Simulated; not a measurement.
`C/C=C/C(F)F` + H₂ → `C=CC(F)F` + CH₄ at 500 K and 1 bar (hydrogenolysis of a C–C bond).

Calculated with an electronic-structure code (gas phase, PBE0-D4/def2-TZVP geometries, no zero-point term in ΔE). CCSD(T)/CBS adds triple-zeta CCSD(T) − MP2 to the extrapolated MP2 energy (def2 sets, frozen cores). This one scheme is used for every species. One conformer a species, not always the lowest.

| species | CCSD(T)/CBS energy (Eh) | H − E (kJ/mol) | S (J/(mol·K)) |
| --- | --- | --- | --- |
| `C/C=C/C(F)F` | -355.38421 | 291.2 | 399.3 |
| H₂ | -1.17544 | 41.0 | 145.5 |
| `C=CC(F)F` | -316.11853 | 207.8 | 351.3 |
| CH₄ | -40.46206 | 135.6 | 206.8 |

H − E and S are ideal-gas, rigid-rotor, harmonic terms from PBE0-D4/def2-TZVP, for one conformer and one mirror image of each species. For small species the MP2-based limit differs from directly extrapolated CCSD(T) by up to some mEh (0.8 for H₂); such offsets cancel only in part. 1 Eh = 2625.50 kJ/mol, R = 8.31446 J/(mol·K).

**Question.** By hand: ΔE, ΔH, ΔS and ΔG.

**Answer.** ΔE = (-316.11853) + (-40.46206) − (-355.38421) − (-1.17544) = -0.02094 Eh = -55.0 kJ/mol. Δ(H − E) = 207.8 + 135.6 − 291.2 − 41.0 = 11.2, so ΔH = -43.8 kJ/mol. ΔS = 351.3 + 206.8 − 399.3 − 145.5 = 13.3 J/(mol·K). ΔG = -43.8 − 500 × (13.3)/1000 = -50.4 kJ/mol.

**Question.** By hand: the equilibrium constant, and the temperature at which ΔG would vanish if ΔH and ΔS stayed fixed.

**Answer.** log₁₀ K = −ΔG/(RT ln 10) = 5.3. ΔH and −TΔS have one sign here, so there is no such temperature.

The number of gas molecules stays the same, so ΔS is small and ΔH decides. A doubt of 5 kJ/mol in ΔE shifts log₁₀ K by 0.5 here. Other conformers and mirror images would add mixing entropy, several J/(mol·K) or more a flexible species. These are equilibria of isolated gas molecules and say nothing of rates. Largest T1 diagnostic: 0.012 (customary marks: 0.02 for closed shells, 0.045 for open ones).

Wall-clock times of runs on species here (2 to 12 atoms): PBE0-D4/def2-TZVP relaxation (4 runs), 0.15 to 31 s each; PBE0-D4/def2-TZVP vibrational analysis (4 runs), 0.15 s to 2.9 min each. They ran on 2 to 4 threads of Arm Neoverse V1 (where recorded). Some hosts were shared with other jobs. The program was a development build.
